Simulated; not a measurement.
The structure below was handed to an optimiser as a first guess. AlH3 (intended: SMILES [AlH3]), every atom displaced at random, sigma 0.10 A.

```xyz
4

Al     0.0222    -0.0445    -0.0525
H      0.6267    -0.4083     1.4771
H     -0.2714     1.6647    -0.2149
H     -0.3775    -1.2119    -1.2097
```
Charge 0, spin multiplicity 1.

### Question
Where does a relaxation with frozen-core CCSD(T)/def2-TZVP, restricted take it?

### Answer
After 4 energy evaluations the energy has fallen by 7.56 kcal/mol and the intended bonds are there. The end point (D3h): minimum.

Final geometry:
Distances (Å): Al1–H2 1.581, Al1–H3 1.581, Al1–H4 1.581; angles (°): H2–Al1–H3 120.0, H2–Al1–H4 120.0, H3–Al1–H4 120.0.

Bonds are judged by distance (1.2 times the sum of covalent radii, 1.32 for bridging hydrogen, 1.5 where pieces are held stiffly; atoms across a flat four-ring of two O, N, S or halogen bridges, and doubly bridged s-block atoms, are not joined).
